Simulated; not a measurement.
Born–Oppenheimer molecular dynamics of CH7B (9 atoms, charge 0, multiplicity 1). It starts at the highest image of a converged band, a first-order saddle point between two minima.

Theory: RKS B3LYP-D4/def2-SVP.

- ensemble: NVE (velocity Verlet)
- time step: 0.5 fs
- steps asked: 200
- starting velocities drawn for: 100 K
- seed: 6861

Frames 2.5 fs apart, positions in Å, forces in eV/Å.

Velocities at 35.0 fs (Å/ps):

```
B 5.65 -20.31 5.86
C -4.01 16.92 -6.13
H 3.48 -2.96 -5.33
H 12.21 -11.50 -2.72
H 10.57 21.73 -26.87
H 1.85 -17.01 10.38
H -16.10 9.65 9.64
H -9.81 4.41 10.40
H -15.02 11.83 14.76
```

```xyz
9
Properties=species:S:1:pos:R:3:forces:R:3 time_fs=35.0 energy_less_start_eV=-0.562 T=721
B 0.331 -1.133 0.289 0.22 -0.14 1.09
C -0.408 1.057 -0.150 -0.33 1.85 -0.32
H -0.816 -1.418 0.246 -0.39 -0.48 -0.35
H 0.692 -0.756 1.381 0.21 -0.11 -0.13
H 0.323 0.473 -0.708 0.50 -0.51 -0.29
H 1.159 -1.508 -0.487 0.03 0.15 -0.43
H -1.257 1.263 -0.836 0.39 0.05 0.15
H -0.805 0.582 0.723 -0.30 -0.30 0.66
H 0.108 1.994 0.186 -0.33 -0.51 -0.38
9
Properties=species:S:1:pos:R:3:forces:R:3 time_fs=37.5 energy_less_start_eV=-0.588 T=750
B 0.346 -1.184 0.306 -0.13 -0.08 0.74
C -0.419 1.102 -0.165 -0.06 -0.50 0.55
H -0.818 -1.439 0.223 -0.10 -0.39 -0.21
H 0.728 -0.788 1.373 0.14 -0.06 0.12
H 0.352 0.521 -0.773 -0.66 0.27 0.70
H 1.166 -1.548 -0.475 0.11 0.08 -0.51
H -1.287 1.291 -0.810 0.13 0.22 -0.17
H -0.830 0.591 0.751 0.53 0.28 -0.91
H 0.063 2.013 0.211 0.03 0.18 -0.30
9
Properties=species:S:1:pos:R:3:forces:R:3 time_fs=40.0 energy_less_start_eV=-0.613 T=778
B 0.360 -1.236 0.328 -0.28 -0.30 -0.03
C -0.430 1.145 -0.178 0.00 -1.21 0.49
H -0.824 -1.484 0.189 0.42 -0.19 0.05
H 0.772 -0.823 1.371 0.02 -0.03 0.25
H 0.347 0.581 -0.802 -0.80 0.38 0.81
H 1.178 -1.581 -0.492 -0.15 0.17 -0.16
H -1.309 1.330 -0.793 -0.09 0.27 -0.39
H -0.827 0.612 0.734 0.56 0.18 -0.90
H 0.020 2.042 0.219 0.33 0.74 -0.12
9
Properties=species:S:1:pos:R:3:forces:R:3 time_fs=42.5 energy_less_start_eV=-0.690 T=862
B 0.372 -1.289 0.349 0.06 -0.35 -0.51
C -0.441 1.184 -0.189 -0.44 0.96 0.02
H -0.808 -1.540 0.157 0.46 -0.05 0.28
H 0.817 -0.861 1.382 -0.19 -0.10 0.10
H 0.301 0.660 -0.788 0.34 -0.32 -0.19
H 1.181 -1.605 -0.518 -0.33 0.24 0.22
H -1.334 1.386 -0.798 0.15 0.14 -0.17
H -0.793 0.641 0.670 -0.10 -0.61 0.55
H -0.007 2.109 0.218 0.06 0.09 -0.30
9
Properties=species:S:1:pos:R:3:forces:R:3 time_fs=45.0 energy_less_start_eV=-0.680 T=852
B 0.385 -1.344 0.368 0.54 -0.10 -0.48
C -0.455 1.226 -0.199 -0.83 2.03 0.15
H -0.768 -1.600 0.141 -0.04 -0.06 0.39
H 0.851 -0.905 1.399 -0.34 -0.21 -0.09
H 0.273 0.721 -0.784 1.03 -0.63 -0.88
H 1.167 -1.615 -0.533 -0.15 0.17 0.25
H -1.350 1.449 -0.813 0.30 -0.08 0.06
H -0.764 0.637 0.634 -0.36 -0.59 0.91
H -0.031 2.182 0.199 -0.14 -0.52 -0.31
9
Properties=species:S:1:pos:R:3:forces:R:3 time_fs=47.5 energy_less_start_eV=-0.721 T=897
B 0.401 -1.400 0.384 0.57 0.18 -0.29
C -0.471 1.278 -0.209 0.18 -0.49 0.25
H -0.730 -1.664 0.148 -0.51 -0.14 0.40
H 0.865 -0.961 1.412 -0.30 -0.21 -0.03
H 0.295 0.752 -0.823 -0.26 0.34 0.09
H 1.144 -1.616 -0.534 0.26 0.03 -0.04
H -1.351 1.508 -0.825 -0.04 -0.20 -0.03
H -0.754 0.605 0.642 0.01 0.67 -0.45
H -0.060 2.229 0.164 0.10 -0.18 0.10
9
Properties=species:S:1:pos:R:3:forces:R:3 time_fs=50.0 energy_less_start_eV=-0.669 T=840
B 0.420 -1.454 0.399 -0.03 0.14 -0.41
C -0.488 1.327 -0.217 0.85 -1.93 -0.22
H -0.719 -1.736 0.178 -0.32 -0.10 0.39
H 0.861 -1.030 1.425 -0.10 -0.08 0.24
H 0.306 0.799 -0.860 -0.93 0.76 0.62
H 1.136 -1.614 -0.538 0.45 -0.03 -0.21
H -1.354 1.555 -0.840 -0.32 -0.23 -0.10
H -0.744 0.608 0.630 0.04 1.10 -0.79
H -0.083 2.266 0.135 0.35 0.38 0.47
9
Properties=species:S:1:pos:R:3:forces:R:3 time_fs=52.5 energy_less_start_eV=-0.763 T=943
B 0.438 -1.508 0.411 -0.50 -0.03 -0.66
C -0.500 1.368 -0.227 0.49 -0.01 -0.82
H -0.725 -1.814 0.232 0.23 0.01 0.30
H 0.852 -1.103 1.451 0.07 0.00 0.30
H 0.268 0.887 -0.865 -0.13 0.17 0.02
H 1.153 -1.613 -0.551 0.20 0.00 0.06
H -1.374 1.589 -0.859 -0.09 -0.19 0.15
H -0.734 0.670 0.578 -0.29 0.12 0.35
H -0.088 2.320 0.131 0.02 -0.06 0.30
9
Properties=species:S:1:pos:R:3:forces:R:3 time_fs=55.0 energy_less_start_eV=-0.716 T=892
B 0.454 -1.562 0.419 -0.40 0.03 -0.38
C -0.510 1.410 -0.241 -0.42 2.00 -0.58
H -0.720 -1.892 0.303 0.45 0.05 0.05
H 0.846 -1.178 1.492 0.10 -0.06 -0.07
H 0.226 0.984 -0.871 1.11 -0.69 -0.92
H 1.181 -1.613 -0.561 -0.15 0.00 0.39
H -1.399 1.612 -0.869 0.10 -0.04 0.31
H -0.741 0.740 0.546 -0.45 -0.79 1.21
H -0.093 2.371 0.144 -0.34 -0.49 -0.02
9
Properties=species:S:1:pos:R:3:forces:R:3 time_fs=57.5 energy_less_start_eV=-0.770 T=950
B 0.468 -1.616 0.426 -0.06 0.24 0.30
C -0.522 1.459 -0.257 0.00 0.09 0.17
H -0.690 -1.967 0.376 0.17 -0.05 -0.24
H 0.846 -1.256 1.530 0.13 -0.10 -0.41
H 0.238 1.046 -0.922 0.23 -0.32 -0.05
H 1.202 -1.613 -0.549 -0.25 -0.04 0.34
H -1.421 1.633 -0.863 -0.09 0.17 0.11
H -0.771 0.772 0.574 0.12 0.07 -0.19
H -0.115 2.397 0.158 -0.24 -0.05 -0.03
9
Properties=species:S:1:pos:R:3:forces:R:3 time_fs=60.0 energy_less_start_eV=-0.677 T=849
B 0.482 -1.669 0.434 0.06 0.29 0.84
C -0.534 1.509 -0.272 0.55 -1.70 0.16
H -0.650 -2.046 0.435 -0.25 -0.18 -0.45
H 0.855 -1.339 1.546 0.23 0.01 -0.33
H 0.264 1.090 -0.976 -0.89 0.25 0.96
H 1.209 -1.615 -0.519 -0.07 -0.06 -0.08
H -1.447 1.664 -0.851 -0.18 0.26 -0.09
H -0.794 0.805 0.593 0.49 0.57 -1.09
H -0.151 2.421 0.171 0.04 0.57 0.07
9
Properties=species:S:1:pos:R:3:forces:R:3 time_fs=62.5 energy_less_start_eV=-0.709 T=883
B 0.495 -1.720 0.447 -0.19 0.06 0.82
C -0.543 1.552 -0.287 0.11 -0.58 0.07
H -0.624 -2.134 0.468 -0.25 -0.14 -0.51
H 0.877 -1.422 1.543 0.35 0.17 0.10
H 0.243 1.145 -0.979 -0.55 0.15 0.61
H 1.211 -1.621 -0.493 0.07 -0.03 -0.42
H -1.482 1.709 -0.842 0.16 0.19 -0.04
H -0.791 0.867 0.555 0.31 -0.06 -0.42
H -0.186 2.474 0.186 0.00 0.23 -0.20
```

Of the whole run (100 fs, mean temperature of the second half 864 K): The conserved energy stayed within 0.12 meV per atom of its start (net change -0.048 meV per atom), so the integration is sound. The system heated up, since it started high on the potential surface and ran downhill. A run of 0.1 ps of so small a system gives no equilibrium averages. The orbitals stay closed-shell, which can raise the energy where a bond breaks towards radicals; this wasn't checked here.

The run took 3.6 min on 1 CPU thread of a shared host.
